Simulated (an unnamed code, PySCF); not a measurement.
Process, species as SMILES: CCOC → C[O] + [CH2]C (the C-O bond at the site shown breaks; other sites are not compared here)
Geometries: B3LYP-D3(BJ)/def2-TZVP minima from the unnamed code, one conformer each, not searched for the lowest.
Geometry of the first species:
```
C
H 1 1.0999
H 1 1.0999 2 107.18
O 1 1.4156 2 109.77 3 119.17
C 4 1.4088 1 112.87 2 -58.78
H 5 1.0890 4 107.48 1 180.00
H 5 1.0982 6 109.00 4 120.97
H 5 1.0982 6 109.00 7 118.06
C 1 1.5130 2 110.66 3 -120.74
H 9 1.0908 1 110.53 2 179.36
H 9 1.0908 10 108.33 1 -121.24
H 9 1.0915 10 108.52 11 -117.64
```
Charge 0, spin multiplicity 1.

Property: bond dissociation energy (enthalpy at 298 K, with B3LYP-D3(BJ) rigid-rotor harmonic-oscillator terms from PySCF), in kcal/mol. Valence correlation only, unless marked. Open shells are spin-unrestricted. No spin-orbit coupling. Non-relativistic. Basis-set limits of correlation are two-point, X^-3; Hartree-Fock from the larger set. The bracket is a focal-point correction in the basis named.

From measured enthalpies of formation at 298 K: 84.7 kcal/mol (CCOC -51.7, G2/97 table; C[O] 4.1, G2/97 table; [CH2]C 28.9, G2/97 table). It holds spin-orbit effects, and any other conformers, which the calculations lack, and core correlation, which the frozen-core levels lack. This is an older compilation, not checked against later work.

```
level                                                     program  bond dissociation energy (kcal/mol)  error against measurement
-------------------------------------------------  --------------  -----------------------------------  -------------------------
HF-D3(BJ)/def2-TZVPD                                PySCF + dftd3                                 54.4                      -30.3
PBE/def2-TZVPD                                            unnamed                                 79.7                       -5.0
BLYP-D3(BJ)/def2-TZVPD                            unnamed + dftd3                                 76.5                       -8.2
BLYP-D4/def2-TZVPD                                unnamed + dftd4                                 77.1                       -7.6
revPBE-D3(BJ)/def2-TZVPD                          unnamed + dftd3                                 76.6                       -8.1
B3LYP-D4/def2-TZVPD                               unnamed + dftd4                                 78.1                       -6.6
PBE0-D3(BJ)/def2-TZVP                             unnamed + dftd3                                 80.2                       -4.5
PBE0-D4/def2-TZVP                                 unnamed + dftd4                                 80.3                       -4.4
PBE0-D4/def2-TZVPD                                unnamed + dftd4                                 80.1                       -4.6
r2SCANh-D4/def2-TZVPD                             unnamed + dftd4                                 75.2                       -9.5
LC-wPBE/def2-TZVPD                                        unnamed                                 79.9                       -4.8
wB97X/def2-TZVPD                                          unnamed                                 81.6                       -3.1
B2PLYP/def2-TZVPD                                         unnamed                                 80.8                       -3.9
MP2/cc-pVDZ                                               unnamed                                 88.4                        3.7
RI-MP2/aug-cc-pVTZ                                        unnamed                                 93.9                        9.2
RI-MP2/cc-pVQZ                                            unnamed                                 94.6                        9.9
CCSD/STO-3G                                               unnamed                                 79.4                       -5.3
CCSD/aug-cc-pVDZ                                          unnamed                                 78.9                       -5.8
CCSD/cc-pVDZ                                              unnamed                                 78.3                       -6.4
CCSD(T)/6-31G                                             unnamed                                 68.9                      -15.8
RI-MP2/CBS(cc-pVTZ,cc-pVQZ)+[CCSD(T)-MP2]/cc-pVTZ         unnamed                                 86.9                        2.2
```
